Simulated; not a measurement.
Species: C₃H₁₃NSi₂ (charge 0, singlet). 
Geometry from a B3LYP-D3(BJ)/def2-TZVP optimisation:
```xyz
19

C     -2.3824    -0.5731    -0.7329
N     -1.6874     0.2208     0.2625
C     -2.5793     1.0416     1.0608
Si    -0.0284     0.6517     0.0680
C      1.0053    -0.8398    -0.3943
Si     2.8507    -0.5977    -0.1531
H     -1.6843    -1.2166    -1.2690
H     -3.1269    -1.2193    -0.2544
H     -2.9094     0.0461    -1.4735
H     -3.1288     1.7785     0.4571
H     -2.0175     1.5823     1.8230
H     -3.3201     0.4152     1.5704
H      0.4047     1.2260     1.3650
H      0.2155     1.6877    -0.9788
H      0.8290    -1.0927    -1.4438
H      0.6873    -1.6973     0.2058
H      3.6141    -1.7434    -0.7054
H      3.1651    -0.4767     1.2904
H      3.3087     0.6365    -0.8361
```
Charge 0, spin multiplicity 1.


Property: enthalpy of formation at 298 K (from the atomisation energy, B3LYP-D3(BJ)/def2-TZVP harmonic zero-point and thermal terms from the program, and the atoms' enthalpies of formation in the G2/97 table, which holds older values for B and Si; no spin-orbit terms, and no core term in the frozen-core levels), in kcal/mol. Correlated levels leave the core frozen unless marked. Open shells are spin-unrestricted. Spin-orbit coupling is left out. No relativistic terms. The coupled-cluster limit lacks core correlation, which all-electron functionals hold. Basis-set limits of correlation are two-point, X^-3; Hartree-Fock from the larger set. The bracket is a focal-point correction in the basis named.

| level | program | enthalpy of formation at 298 K (kcal/mol) |
|---|---|---|
| BLYP-D4/def2-TZVPD | unnamed code + dftd4 | -4.0 |
| PBE0/def2-SVP | unnamed code | -6.7 |
| LC-wPBE-D4/def2-TZVPD | unnamed code + dftd4 | -15.3 |
| RI-MP2/CBS(aug-cc-pV(T+d)Z,aug-cc-pV(Q+d)Z) | unnamed code | -20.8 |

Problem. What does RI-MP2/CBS(aug-cc-pV(T+d)Z,aug-cc-pV(Q+d)Z)+[CCSD(T)-MP2]/aug-cc-pV(T+d)Z give?

Solution. -16.5 kcal/mol
